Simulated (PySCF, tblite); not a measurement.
# CH4O3S: protonation, NMR shifts, electronic excitations, part 3 of 3

tblite 0.8.0 and PySCF 2.14.0. Atoms count from 0. Earlier steps stand in the parts before.

### Step 21. Electronic excitations: TDDFT B3LYP/def2-SVPD

What the job is given:

```
{"job": {"kind": "uv", "xc": "B3LYP", "basis": "def2-SVPD", "nstates": 6, "ntriplets": 0}, "charge": 0, "multiplicity": 1}
C     -1.085212    -0.281478     0.033979
S      0.467051     0.565831    -0.069083
O      0.880512     0.983045     1.259204
O      0.415909     1.491069    -1.175706
O      1.440293    -0.667455    -0.494124
H     -1.021012    -1.044650     0.818397
H     -1.836885     0.476467     0.289621
H     -1.304111    -0.725434    -0.944439
H      2.071699    -0.782800     0.232670
```

Level: TDDFT B3LYP/def2-SVPD, vertical, gas phase, core orbitals frozen in the response.

Standard output:

```text
coarse grid: 8448 points
cycle   1  E = -663.6472635150  dE =  1.352e+00  |g| = 1.232e+00  |ddm| = 3.755e+00
cycle   2  E = -662.9005019266  dE =  7.468e-01  |g| = 2.339e+00  |ddm| = 3.127e+00
cycle   3  E = -663.9187808736  dE = -1.018e+00  |g| = 2.748e-01  |ddm| = 2.162e+00
cycle   4  E = -663.9320655691  dE = -1.328e-02  |g| = 1.148e-01  |ddm| = 3.320e-01
cycle   5  E = -663.9342243880  dE = -2.159e-03  |g| = 3.561e-02  |ddm| = 1.063e-01
cycle   6  E = -663.9345152999  dE = -2.909e-04  |g| = 6.073e-03  |ddm| = 3.894e-02
cycle   7  E = -663.9345203141  dE = -5.014e-06  |g| = 3.636e-03  |ddm| = 7.551e-03
cycle   8  E = -663.9345227708  dE = -2.457e-06  |g| = 6.985e-04  |ddm| = 3.310e-03
final grid: 78072 points
cycle   9  E = -664.0285666609  dE = -2.026e-05  |g| = 4.335e-03  |ddm| = 3.807e-02
cycle  10  E = -664.0285607439  dE =  5.917e-06  |g| = 6.852e-03  |ddm| = 1.108e-02
cycle  11  E = -664.0285707244  dE = -9.980e-06  |g| = 1.059e-03  |ddm| = 6.632e-03
cycle  12  E = -664.0285709373  dE = -2.129e-07  |g| = 2.310e-04  |ddm| = 1.039e-03
cycle  13  E = -664.0285709447  dE = -7.413e-09  |g| = 1.287e-04  |ddm| = 2.796e-04
cycle  14  E = -664.0285709478  dE = -3.091e-09  |g| = 2.172e-05  |ddm| = 1.183e-04
cycle  15  E = -664.0285709479  dE = -6.003e-11  |g| = 1.281e-05  |ddm| = 2.772e-05
converged SCF energy = -664.0285709479

Static polarisability (au): isotropic 45.120, principal 42.812 45.152 47.396

Singlet excitations
state   eV       nm        f      main configurations
  1   7.4868    165.6   0.00489   H->L 0.97
  2   7.9374    156.2   0.05692   H-1->L 0.85, H-2->L 0.13
  3   7.9997    155.0   0.00483   H-2->L 0.82, H-1->L 0.13
  4   8.2974    149.4   0.00825   H->L+1 0.62, H->L+2 0.20
  5   8.5272    145.4   0.01989   H-3->L 0.78, H-1->L+1 0.09
  6   8.6825    142.8   0.00489   H->L+2 0.49, H->L+1 0.30
```

Wall time 17 s (1 thread of Arm Neoverse N1, shared host); peak memory 0.65 GiB.

Frontier orbitals and where they lie:

| orbital | eV | atoms |
| --- | --- | --- |
| HOMO−3 | -10.02 | O2 30 %, O4 28 %, O3 22 % |
| HOMO−2 | -9.43 | O2 40 %, O3 38 %, S1 8 % |
| HOMO−1 | -9.33 | O3 33 %, O2 30 %, C0 14 % |
| HOMO | -8.95 | O3 42 %, O2 41 %, O4 9 % |
| LUMO | -0.47 | S1 32 %, O4 20 %, H8 14 % |
| LUMO+1 | 0.43 | S1 32 %, O4 12 %, C0 11 % |
| LUMO+2 | 0.83 | S1 33 %, O4 17 %, H6 16 % |

With each of the 6 states as a Gaussian band of 0.4 eV half-width at 1/e, the curve within the window shown has maxima at 155 nm (ε 2,800) L/(mol cm). Beyond the last state computed it falls off for lack of states. The curve at chosen wavelengths:

```tsv
nm	ε (L/mol/cm)
138	354
140	640
141	805
143	1143
145	1457
146	1605
148	1905
150	2234
151	2403
153	2695
155	2828
156	2808
158	2584
160	2170
162	1676
163	1432
165	997
167	661
168	531
170	336
172	208
173	162
175	97
177	56
178	42
180	23
```

Ground-state properties from the same run:

| property | computed |
| --- | --- |
| dipole moment (D) | 3.75 |
| polarisability (Å³) | 6.69 |
| HOMO–LUMO gap (eV) | 8.48 |
| −ε(HOMO) (eV) | 8.95 |

### Step 22. NMR shifts (CH₅O₃S+, C[S@](=O)(O)=[OH+]): GIAO PBE0/pcSseg-1

What the job is given:

```
{"job": {"kind": "nmr", "xc": "PBE0", "basis": "pcSseg-1", "pop": false}, "charge": 1, "multiplicity": 1}
C     -1.200331    -0.176786     0.169853
S      0.423827     0.412117    -0.095802
O      0.863969     1.174189     1.202164
O      0.603398     1.253887    -1.229261
O      1.258063    -0.921654    -0.088891
H     -1.210568    -0.853059     1.035848
H     -1.820034     0.716158     0.340138
H     -1.504873    -0.697414    -0.750357
H      2.107577    -0.841953    -0.572085
H      1.005350     0.614292     1.990647
```

Method: GIAO PBE0/pcSseg-1 NMR shielding, non-relativistic, gas phase.

Standard output:

```text
coarse grid: 9072 points
cycle   1  E = -663.8481478554  dE =  1.730e+00  |g| = 1.135e+00  |ddm| = 2.975e+00
cycle   2  E = -663.2818645099  dE =  5.663e-01  |g| = 2.100e+00  |ddm| = 2.253e+00
cycle   3  E = -664.0639787371  dE = -7.821e-01  |g| = 3.523e-01  |ddm| = 1.601e+00
cycle   4  E = -664.0853404704  dE = -2.136e-02  |g| = 9.910e-02  |ddm| = 2.764e-01
cycle   5  E = -664.0869316850  dE = -1.591e-03  |g| = 2.207e-02  |ddm| = 6.430e-02
cycle   6  E = -664.0870381308  dE = -1.064e-04  |g| = 5.183e-03  |ddm| = 1.899e-02
cycle   7  E = -664.0870437689  dE = -5.638e-06  |g| = 1.025e-03  |ddm| = 4.053e-03
final grid: 83440 points
cycle   8  E = -664.1481890385  dE = -2.169e-05  |g| = 9.323e-03  |ddm| = 1.836e-02
cycle   9  E = -664.1481717503  dE =  1.729e-05  |g| = 1.320e-02  |ddm| = 1.493e-02
cycle  10  E = -664.1482046409  dE = -3.289e-05  |g| = 2.249e-03  |ddm| = 9.505e-03
cycle  11  E = -664.1482055356  dE = -8.947e-07  |g| = 3.761e-04  |ddm| = 1.677e-03
cycle  12  E = -664.1482055573  dE = -2.173e-08  |g| = 1.411e-04  |ddm| = 3.094e-04
cycle  13  E = -664.1482055611  dE = -3.790e-09  |g| = 2.288e-05  |ddm| = 1.112e-04
cycle  14  E = -664.1482055612  dE = -1.019e-10  |g| = 6.186e-06  |ddm| = 1.774e-05
converged SCF energy = -664.1482055612

GIAO shielding tensors (ppm)
atom      isotropic    diamagn.    paramagn.     s11        s22        s33       span
  0 C      140.847     256.198    -115.351    114.733    120.732    187.076     72.343
  1 S      149.159    1051.644    -902.485     26.827     84.339    336.311    309.484
  2 O      126.968     391.253    -264.285     48.404     92.980    239.520    191.115
  3 O       95.692     394.525    -298.833     29.137     87.659    170.279    141.142
  4 O      126.770     395.398    -268.628     30.172     97.917    252.221    222.049
  5 H       27.477      28.482      -1.005     24.074     25.248     33.108      9.034
  6 H       27.244      27.027       0.217     23.899     24.862     32.971      9.072
  7 H       27.115      27.667      -0.552     23.610     24.599     33.137      9.527
  8 H       24.195      28.001      -3.807     19.014     19.184     34.386     15.372
  9 H       24.724      29.047      -4.323     19.290     20.063     34.818     15.528
```

Wall time 10 s (1 thread of Arm Neoverse N1, shared host); peak memory 0.58 GiB.

The references, computed at this level on geometries of the same kind, shield at (ppm): ¹H TMS 31.27, ¹³C TMS 184.4, ¹⁷O H2O 334.6, ³³S CS2 496. Their shielding less the atom's gives the shift. The references are single molecules in the gas phase, so shifts against H2O, NH3, PH3, H3PO4 or CFCl3 are not on the usual liquid scales and can be off by tens of ppm. Atoms listed in one row are averaged.

| atoms | environment | σ (ppm) | δ (ppm) |
| --- | --- | --- | --- |
| C0 | carbon bonded to S, 3 H | 140.8 | 43.6 |
| H8, H9 | hydrogen on an oxygen bonded to S | 24.46 | 6.81 |
| H5, H6, H7 | hydrogen on a carbon bonded to S | 27.28 | 3.99 |
| S1 | sulfur bonded to C, 3 O | 149 | 347 |
| O3 | oxygen bonded to S | 95.7 | 238.9 |
| O2, O4 | oxygen bonded to S, H | 126.9 | 207.7 |

### Step 23. Electronic excitations (CH₅O₃S+, C[S@](=O)(O)=[OH+]): TDDFT B3LYP/def2-SVPD

Settings changed since step 22:

```diff
@@ -1,2 +1,2 @@
-{"job": {"kind": "nmr", "xc": "PBE0", "basis": "pcSseg-1", "pop": false}, "charge": 1, "multiplicity": 1}
+{"job": {"kind": "uv", "xc": "B3LYP", "basis": "def2-SVPD", "nstates": 6, "ntriplets": 0}, "charge": 1, "multiplicity": 1}
 C     -1.200331    -0.176786     0.169853
```

Method: TDDFT B3LYP/def2-SVPD, vertical, gas phase, core orbitals frozen in the response.

Standard output:

```text
coarse grid: 9072 points
cycle   1  E = -663.9708629039  dE =  1.698e+00  |g| = 1.161e+00  |ddm| = 3.937e+00
cycle   2  E = -663.1934165800  dE =  7.774e-01  |g| = 2.328e+00  |ddm| = 3.229e+00
cycle   3  E = -664.2008790578  dE = -1.007e+00  |g| = 4.098e-01  |ddm| = 2.286e+00
cycle   4  E = -664.2314037178  dE = -3.052e-02  |g| = 1.199e-01  |ddm| = 4.327e-01
cycle   5  E = -664.2338306726  dE = -2.427e-03  |g| = 3.120e-02  |ddm| = 1.110e-01
cycle   6  E = -664.2340624229  dE = -2.318e-04  |g| = 5.477e-03  |ddm| = 3.939e-02
cycle   7  E = -664.2340685588  dE = -6.136e-06  |g| = 1.508e-03  |ddm| = 7.097e-03
final grid: 83440 points
cycle   8  E = -664.3273232914  dE = -2.522e-05  |g| = 4.397e-03  |ddm| = 3.700e-02
cycle   9  E = -664.3273155172  dE =  7.774e-06  |g| = 7.607e-03  |ddm| = 1.118e-02
cycle  10  E = -664.3273272141  dE = -1.170e-05  |g| = 1.316e-03  |ddm| = 7.106e-03
cycle  11  E = -664.3273275580  dE = -3.439e-07  |g| = 2.083e-04  |ddm| = 1.340e-03
cycle  12  E = -664.3273275639  dE = -5.942e-09  |g| = 1.214e-04  |ddm| = 2.766e-04
cycle  13  E = -664.3273275666  dE = -2.686e-09  |g| = 2.392e-05  |ddm| = 1.175e-04
cycle  14  E = -664.3273275667  dE = -1.089e-10  |g| = 9.414e-06  |ddm| = 2.897e-05
converged SCF energy = -664.3273275667

Static polarisability (au): isotropic 41.347, principal 39.092 41.340 43.609

Singlet excitations
state   eV       nm        f      main configurations
  1   8.5751    144.6   0.00289   H->L+1 0.60, H->L 0.27
  2   8.7519    141.7   0.01638   H->L 0.56, H->L+1 0.17, H-1->L+1 0.12
  3   8.8974    139.3   0.00668   H-1->L 0.71, H-1->L+1 0.18
  4   9.1640    135.3   0.01824   H->L+2 0.40, H-1->L+1 0.32
  5   9.2973    133.4   0.01152   H->L+2 0.35, H-1->L+2 0.18, H-1->L+1 0.16
  6   9.4494    131.2   0.04749   H-2->L 0.71, H->L+2 0.13
```

Run time: 19 s. Hardware: 1 thread of Arm Neoverse N1, shared host; peak memory 0.69 GiB.

The orbitals next to the gap, with their largest atomic shares:

| orbital | eV | atoms |
| --- | --- | --- |
| HOMO−3 | -16.84 | O2 37 %, O4 29 %, C0 10 % |
| HOMO−2 | -16.41 | O2 52 %, O4 22 %, C0 9 % |
| HOMO−1 | -15.86 | O3 66 %, O4 14 %, S1 9 % |
| HOMO | -15.60 | O3 62 %, O4 12 %, S1 10 % |
| LUMO | -5.71 | S1 24 %, O2 21 %, O4 15 % |
| LUMO+1 | -5.49 | S1 31 %, O4 18 %, O3 14 % |
| LUMO+2 | -4.94 | S1 36 %, O2 15 %, O3 12 % |

With each of the 6 states as a Gaussian band of 0.4 eV half-width at 1/e, the curve within the window shown has maxima at 133 nm (ε 3,000) L/(mol cm). Beyond the last state computed it falls off for lack of states. The curve at chosen wavelengths:

nm, ε (L/mol/cm) and a bar:
```
      127       1317 #############
      128       1754 #################
      129       2185 ######################
      130       2560 #########################
      131       2835 ############################
      133       3007 ##############################
      134       2920 #############################
      135       2752 ###########################
      136       2540 #########################
      137       2312 #######################
      138       2089 #####################
      139       1880 ###################
      140       1686 #################
      142       1329 #############
      143       1158 ###########
      144        990 ##########
      145        829 ########
      146        677 ######
      147        539 #####
      148        417 ####
      149        314 ###
      151        165 #
      152        114 #
      153         78 
      154         51 
      155         33
```

Ground-state properties from the same run:

| property | computed |
| --- | --- |
| polarisability (Å³) | 6.13 |
| HOMO–LUMO gap (eV) | 9.89 |
| −ε(HOMO) (eV) | 15.60 |

### Step 24. Spectra of the species

What the job is given:

```
{"job": {"kind": "pa", "geom": {"xc": "PBE0", "basis": "def2-SVP", "d3": "d3bj", "grid": 1}, "hess": 1, "level": {"xc": "wB97X", "basis": "def2-TZVP", "d3": "d3bj", "solvents": ["water"]}, "spectra": true}, "charge": 0, "multiplicity": 1}
C     -1.085212    -0.281478     0.033979
S      0.467051     0.565831    -0.069083
O      0.880512     0.983045     1.259204
O      0.415909     1.491069    -1.175706
O      1.440293    -0.667455    -0.494124
H     -1.021012    -1.044650     0.818397
H     -1.836885     0.476467     0.289621
H     -1.304111    -0.725434    -0.944439
H      2.071699    -0.782800     0.232670
```

Standard output:

```text
nmr CS(=O)(=O)O +0: GIAO PBE0/pcSseg-1 NMR shielding, non-relativistic, gas phase
uv CS(=O)(=O)O +0: TDDFT B3LYP/def2-SVPD, vertical, gas phase, core orbitals frozen in the response
nmr C[S@](=O)(O)=[OH+] +1: GIAO PBE0/pcSseg-1 NMR shielding, non-relativistic, gas phase
uv C[S@](=O)(O)=[OH+] +1: TDDFT B3LYP/def2-SVPD, vertical, gas phase, core orbitals frozen in the response
```

Wall time 56 s (1 thread of Arm Neoverse N1, shared host); peak memory 0.69 GiB.

This step only lists the spectra that were run on the species above.

### Step 25. What came out

What follows sums up all 3 parts.

```
                                                               quantity                        value
                              strongest single infrared mode (GFN2-xTB)        1300 cm⁻¹, 560 km/mol
                                           zero-point energy (GFN2-xTB)                36.5 kcal/mol
                                                            point group                           C1
                                   rotational constants (main isotopes)         4.76, 4.51, 4.40 GHz
                     proton affinity (−ΔH), O2 (wB97X-D3(BJ)/def2-TZVP)                 763.8 kJ/mol
                                 ¹³C shifts against TMS (PBE0/pcSseg-1)                     44.0 ppm
 ¹H shifts against TMS (PBE0/pcSseg-1, means over atoms taken as alike)               4.47, 2.81 ppm
                                 ³³S shifts against CS2 (PBE0/pcSseg-1)                      321 ppm
¹⁷O shifts against H2O (PBE0/pcSseg-1, means over atoms taken as alike)             255.6, 219.0 ppm
                                       lowest singlet (B3LYP/def2-SVPD)  7.49 eV (166 nm), f = 0.005
                               brightest single state of those computed  state 2, 7.94 eV, f = 0.057
```

In words: No mode is imaginary among the 21: a minimum at this level. The strongest single mode, at 1300 cm⁻¹, moves mainly S1 and O3. GFN2-xTB is a fitted tight-binding method: band positions and strengths are rough. Its intensities can rank the bands wrongly. Relaxing lowered the energy by 0.074 eV in 5 steps; the close pair that moved most is S1–O2, from 1.431 to 1.452 Å (PBE0/def2-SVP). The proton affinity (−ΔH) at O2 is 763.8 kJ/mol at wB97X-D3(BJ)/def2-TZVP; zero-point and thermal terms move it by -22.9 kJ/mol from the electronic value. At PBE0/pcSseg-1: The largest span, 344 ppm, is at S1, where the paramagnetic term is -876 ppm. The first singlet state (HOMO→LUMO 0.97) lies at 7.49 eV and is weak; of the 6 states computed, the strongest absorption comes from state 2 at 7.94 eV.
